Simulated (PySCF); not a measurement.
Gas-phase reaction: CH3SiF3 + 4 C3H7 (n-propyl) = CH3SiH3 + 3 C2H5F + 2 C3H5 (allyl)

Method: PySCF energies (xtb for GFN2) plus ideal-gas RRHO corrections (1 bar). S°(298 K) at PBE0/def2-TZVP differs from the NASA 1993 table for C3H5 (allyl) (-17 J/mol/K); whether the harmonic model or the table's entry is off was not settled. † marks an energy on the PBE0/def2-TZVP geometry and frequencies; other levels use their own. MP2 and CCSD(T) freeze the core. 6-31G* has spherical d functions here. Open shells (unrestricted): C3H7 (n-propyl) (multiplicity 2), C3H5 (allyl) (multiplicity 2); the rest are closed-shell singlets. GFN2 has no spin-polarisation term. No R ln 2 is added for the mirror-image form of C3H7 (n-propyl). MP2 isn't extrapolated to the basis-set limit; its ΔH°(298 K) is 381.9 kJ in def2-SVP and 428.2 kJ in def2-TZVPP. CCSD(T) isn't extrapolated to the basis-set limit. The harmonic model lacks anharmonicity and excited electronic states, which grow with temperature; levels with a mode under 35 cm⁻¹ are left out. Internal rotation in CH3SiF3, C3H7 (n-propyl), CH3SiH3, C2H5F is treated as a harmonic vibration of one conformer, which makes the entropy rough. Warning, point group unlike the PBE0 one: C3H7 (n-propyl) (GFN2-xTB). Warning, spin contamination: C3H5 (allyl) (CCSD(T)/def2-SVP†, HF/6-31G*, MP2/def2-SVP†).

```tsv
level	ΔE electronic, kJ	ΔH°(298 K), kJ	ΔS°(298 K), J/K	ΔG°(2500 K), kJ
CCSD(T)/def2-SVP†	315	305	94	133
GFN2-xTB	94	80	56	-8
HF/6-31G*	419	408	110	189
MP2/def2-SVP†	391	382	94	209
PBE/def2-SVP	274	266	94	95
PBE0/def2-QZVP†	368	359	94	186
PBE0/def2-SVP†	313	303	94	131
PBE0/def2-TZVP	363	354	94	181
r2SCAN/def2-TZVP†	391	381	94	209
ωB97M-V/def2-TZVP†	356	347	94	175
```
ΔH° is lowest at GFN2-xTB and highest at HF/6-31G*. No reference value is set beside these.
